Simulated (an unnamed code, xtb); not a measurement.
System: tetrachloromethane, CCl$_{4}$, net charge 0, singlet state. SMILES: ClC(Cl)(Cl)Cl

Atoms: C1, Cl2, Cl3, Cl4, Cl5. Bonds: C1-Cl2, C1-Cl3, C1-Cl4, C1-Cl5.

Optimised bond lengths (Å) and angles (degrees) at several levels: GFN-FF with xtb; GFN1-xTB with xtb; B3LYP-D3(BJ)/def2-TZVP with the unnamed code.

```json
[
 {"coordinate": "C1-Cl2", "GFN-FF": "1.757", "GFN1-xTB": "1.763", "B3LYP-D3(BJ)/def2-TZVP": "1.779"},
 {"coordinate": "Cl2-C1-Cl3", "GFN-FF": "109.5", "GFN1-xTB": "109.5", "B3LYP-D3(BJ)/def2-TZVP": "109.5"}
]
```
